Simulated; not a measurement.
CsCl (CsCl type, space group No. 221), plane-wave PAW LDA, all energies at zero smearing, with the estimated change up to a 700 eV cutoff added, with one set of potentials and settings (totals compare only within such a set). Cell of 2 atoms (1 Cs, 1 Cl): -6552.980 eV.

```json
[
 {"element": "Cs", "reference phase": "P6_3/mmc, 2 atoms in the cell", "E (eV/atom)": "-5504.8697"},
 {"element": "Cl", "reference phase": "Cmce, 4 atoms in the cell", "E (eV/atom)": "-1044.0601"}
]
```

Formation energy per atom, worked out: (-6552.980 − 1×(-5504.8697) − 1×(-1044.0601))/2 = -2.025 eV/atom (-195 kJ per mol of atoms), at 0 K, without zero-point energy or fitted corrections.

Measured, for comparison: ΔH_f (eV/atom) -2.29 [room temperature; 298 K; as given in McBride, Gordon, Reno, NASA TM-4513 (1993)] against -2.03. The calculation is for a static lattice.

Space group Pm-3m (CsCl type). Symmetry was held in the LDA relaxation. The references are the lowest solids computed at this level, not always the standard phases (solids in place of the gases). Spin–orbit coupling is left out wherever it is not named.

Potentials: the later of the program's two PAW sets.
